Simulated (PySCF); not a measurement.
C₄H₉Cl.
Cartesian coordinates in Å at the PBE0-D3(BJ)/def2-TZVP level; atoms count from 1:
```
atom  x, y, z in Å
C1     1.8130   -0.2950    0.6505
C2     0.5568   -0.4986   -0.1743
C3    -0.5682    0.4649    0.1465
C4    -1.8446    0.1552   -0.5990
Cl5   -0.0636    2.1546   -0.2364
H6     2.5744   -1.0320    0.3882
H7     1.6026   -0.3979    1.7186
H8     2.2323    0.6988    0.4865
H9     0.1628   -1.5082   -0.0061
H10    0.7830   -0.4265   -1.2430
H11   -0.7504    0.4768    1.2236
H12   -2.1893   -0.8485   -0.3344
H13   -1.6780    0.1892   -1.6774
H14   -2.6307    0.8680   -0.3494
```

Computed with PySCF, TDDFT CAM-B3LYP/aug-cc-pVTZ, vertical, gas phase, core orbitals frozen in the response. Geometry: PBE0-D3(BJ)/def2-TZVP, one conformer, isolated molecule.

Ground-to-excited transition dipoles (e·a0, same axes as the geometry; the sign carries no meaning), for the states with f of 0.002 or more among the lowest 10:

```json
{"state": "S3", "E (eV)": "7.608", "μx": "-0.109", "μy": "-0.267", "μz": "-0.235"}
{"state": "S4", "E (eV)": "7.651", "μx": "0.402", "μy": "-0.170", "μz": "0.035"}
{"state": "S5", "E (eV)": "8.150", "μx": "0.064", "μy": "0.097", "μz": "-0.464"}
{"state": "S6", "E (eV)": "8.176", "μx": "-0.113", "μy": "0.007", "μz": "0.054"}
{"state": "S8", "E (eV)": "8.325", "μx": "-0.011", "μy": "-0.117", "μz": "0.107"}
{"state": "S9", "E (eV)": "8.347", "μx": "0.236", "μy": "0.073", "μz": "-0.177"}
{"state": "S10", "E (eV)": "8.370", "μx": "0.142", "μy": "-0.150", "μz": "0.125"}
```

Question: What oscillator strength does each state have?

Answer: f = (2/3) ΔE |μ|² with ΔE in hartree (27.2114 eV).

```csv
state,|μ|² (au),|μ| (D),f
S3,0.138,0.94,0.026
S4,0.191,1.11,0.036
S5,0.229,1.22,0.046
S6,0.016,0.32,0.003
S8,0.025,0.40,0.005
S9,0.092,0.77,0.019
S10,0.058,0.61,0.012
```

Question: What angle do the transition dipoles of S3 and S10 make?

Answer: |cos θ| = |μa·μb| / (|μa| |μb|) = 0.05, so θ ≈ 87° (taken between 0 and 90°, since the signs are arbitrary).

Question: How is the summed strength of these states shared among x, y and z?

Answer: (2/3) Σ ΔE μα² gives 0.051 for x, 0.029 for y and 0.066 for z, 0.147 in all.

Question: What peak molar absorption coefficient would the strongest computed level give as a lone Gaussian band 0.4 eV wide at half height?

Answer: ε(max) = 2.175×10⁸ f / FWHM, with the width in cm⁻¹. S5: 2.175×10⁸ × 0.0457 / 3226 ≈ 3100 L mol⁻¹ cm⁻¹.

Without π bonds the low states may be Rydberg-like; a valence basis with one diffuse set may place them up to an eV too high.

Time and hardware: the TDDFT CAM-B3LYP/aug-cc-pVTZ run behind this (14 atoms in its input) took 2.8 min (wall time) on 2 threads of Intel Xeon at 2.5 GHz, with a peak memory of 2.3 GiB. The host was shared, so the time is rough.
